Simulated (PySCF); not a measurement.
Lewis adducts of Al(CH3)3. Gas-phase values, no solvent. One relaxed conformer stands for each flexible species; it need not be the lowest. Strings in code marks are SMILES. All members: neutral, multiplicity 1. Level: B3LYP-D3(BJ)/def2-TZVP // PBE0-D3(BJ)/def2-SVP (PySCF), beside PBE-D3(BJ)/def2-TZVP // PBE0-D3(BJ)/def2-SVP (PySCF) at the same geometries. B3LYP has the VWN-RPA correlation part, as in Gaussian.  Orbital energies are measured against the vacuum level.

| species | HOMO, PBE (eV) | HOMO, B3LYP-D3(BJ) (eV) |
|---|---|---|
| `CC#N` | -8.07 | -9.19 |
| `CO` | -6.17 | withheld |
| [Al(CH3)3(CO)] | -6.14 | -7.15 |
| `N` | -6.07 | -7.44 |
| `c1ccncc1` | -5.83 | -7.15 |
| [Al(CH3)3(O(CH3)2)] | -5.51 | -6.56 |
| [Al(CH3)3(NH3)] | -5.50 | -6.56 |
| [Al(CH3)3(CH3CN)] | -5.30 | -6.32 |

**Question.** Fit y = a + b·x, y being the HOMO at the first level, to the 7 complete rows by least squares, with x = the PBE value in eV. Give a, b and the rms residual, and predict the withheld value.

**Answer.** Means of the 7 rows: x̄ = -6.06, ȳ = -7.1957 eV. Σ(x − x̄)² = 5.2932 and Σ(x − x̄)(y − ȳ) = 5.389, so b = 1.018 and a = ȳ − b·x̄ = -1.027 eV. The rms residual is 0.136 eV. At x = -6.17 the line gives -7.31 eV. The run for `CO` gave -7.65 eV, so the line is off by 0.34 eV, more than twice the rms residual.

Codes: PySCF.
